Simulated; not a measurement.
Spinel ZnGa2O4, treated with PBE-D4 (PAW).

Numerical settings: plane-wave cutoff 520 eV, 8×8×8 k mesh, Fermi–Dirac smearing 0.01 eV, scalar-relativistic PAW data made under PBE.

Shape and atoms are relaxed at each volume.

Pressure at four volumes; x = ln(V/10.501 Å³). One pressure is withheld.

```tsv
V (Å³/atom)	x	P (GPa)
10.081	-0.0408	8.01
10.501	0.0000	-0.02
10.711	0.0198	-3.42
10.921	0.0392	?
```

**Question.** Pass a parabola P(x) through the three rows shown, estimate the bulk modulus and its pressure derivative near zero pressure, and predict the withheld pressure.

**Answer.** Slopes between the rows: (-0.02 − (8.01))/(0.0000 − (-0.0408)) = -196.81 and (-3.42 − (-0.02))/(0.0198 − (0.0000)) = -171.72 GPa. Their difference over the span 0.0606 is c = 25.09/0.0606 = 414.0 GPa, so P(x) = 8.01 + (-196.81)(x − (-0.0408)) + 414.0 (x − (-0.0408))(x − (0.0000)). At the middle row B = −dP/dx = −[-196.81 + 414.0 × 0.0408] = 179.9 GPa, and B′ = dB/dP = 2c/B = 4.6. At x = 0.0392 the parabola gives -6.44 GPa; the run gives -6.46 GPa. The Birch–Murnaghan fit to the energies at all volumes has B0 = 179 GPa and B′ = 4.5.

Note: the bulk modulus comes from volumes at which shape and atoms were relaxed.
